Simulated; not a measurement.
Input file for the program: R-revPBE/def2-TZVPPD on CH4 (SMILES C) with ghost functions. Files ending in .json are basis or fitting sets from the Basis Set Exchange.

Input:
```yaml
crystal:
  periodic: [false, false, false]
  atoms:
    - {symbol: C, position_ang: [0.38124237, -0.11754977, 3.52916455]}
    - {symbol: H, position_ang: [0.55349860, -0.65886351, 4.45809701]}
    - {symbol: H, position_ang: [0.85062973, 0.86415866, 3.60144098]}
    - {symbol: H, position_ang: [0.81378850, -0.67140835, 2.69720127]}
    - {symbol: H, position_ang: [-0.69358647, -0.00597688, 3.38228693]}
basis:
  gaussian:
    orbitals: def2-TZVPPD.json
    ghost_atoms:
      - {symbol: O, position_ang: [1.00359382, -0.95433350, -0.00968551]}
      - {symbol: Ge, position_ang: [-0.47690790, 0.02248636, -0.24237354]}
      - {symbol: O, position_ang: [-0.30372657, 1.59505425, 0.58343886]}
      - {symbol: H, position_ang: [1.78806361, -0.53920456, -0.38303570]}
      - {symbol: H, position_ang: [-0.67766233, 0.40253068, -1.71474951]}
      - {symbol: H, position_ang: [-1.57730660, -0.84070289, 0.38618405]}
      - {symbol: H, position_ang: [-0.19935862, 1.50038717, 1.53632849]}
hamiltonian:
  xc: {name: revPBE}
scf: {lower_state_search: off}
```

It printed:

```
WARN dft: RAYON_NUM_THREADS=1 ignored (pool sized by the plan → 1); use --threads N
Functional definition: revPBE
these checks for a lower state are left out or cut short: stability, starts, cluster_reference, orbital_swaps, neighbouring_geometries, increment
integrals: 0.28 GiB planned
1350 factors; their error is unknown
mean field: 1.81 GiB planned
mean field evaluation 1: about -1095.5338 eV, gradient 5.6e1 eV
mean field evaluation 2: about -1087.7834 eV, gradient 7.1e1 eV
mean field evaluation 4: about -1102.5960 eV, gradient 2.2e-1 eV
mean field evaluation 8: about -1102.5781 eV, gradient 4.4e-1 eV
mean field evaluation 16: about -1102.5783 eV, gradient 2.9e-6 eV
mean field -1102.57829905 eV, -40.5190051355 hartree, gradient 2.9e-6 eV, S^2 0.000000; 0 other end points of the search recorded, 0 dependent functions left out
reference -1102.57834371 eV, -40.5190067769 hartree; 5, 5 occupied and 302, 302 virtual orbitals, 1350 factors
Total energy: -1102.57834371 eV, -40.5190067769 hartree
Checks for a lower state left out: stability, starts, cluster_reference, orbital_swaps, neighbouring_geometries, increment
```

Self-consistency was reached.

Cost: very roughly 6 core-seconds.
